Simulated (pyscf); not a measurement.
Elementary routes open to HO–SiH₂–OH + H• in the gas phase (doublet surface):
A. HO–SiH•–OH + H₂ (H–Si broken; H–H formed)
B. HO–SiH₂• + H₂O (O–Si and H–Si broken; H–O and a new H–Si formed: the incoming H binds to Si while an H of the SiH₂ group moves to the leaving OH)
C. •O–SiH₂–OH + H₂ (H–O broken; H–H formed)

PySCF, gas phase, ωB97X-D3(BJ)/def2-SVP geometries.

Rank the routes by free-energy barrier at 900 K, lowest first, for ωB97M-D3(BJ)/def2-TZVP energies (ideal gas, 1 atm, RRHO with modes under 100 cm⁻¹ raised to 100, one conformer, R ln 2 for chiral ones without a mode under 150 cm⁻¹).

A (93.0 kJ/mol), C (156.7 kJ/mol), B (222.0 kJ/mol)

Route A is the fastest of these, ahead of the next by 63.7 kJ/mol. The most stable products are those of A (ΔG = -56.8 kJ/mol), so kinetics and thermodynamics agree. At 298 K A is still the fastest. B: On the product side the descent ends in a complex, 29.2 kJ/mol under the separated species and 102.2 kJ/mol under the saddle at ωB97X-D3(BJ)/def2-TZVP. Only these routes are compared; each barrier is that of the saddle found, and lower ones may exist.
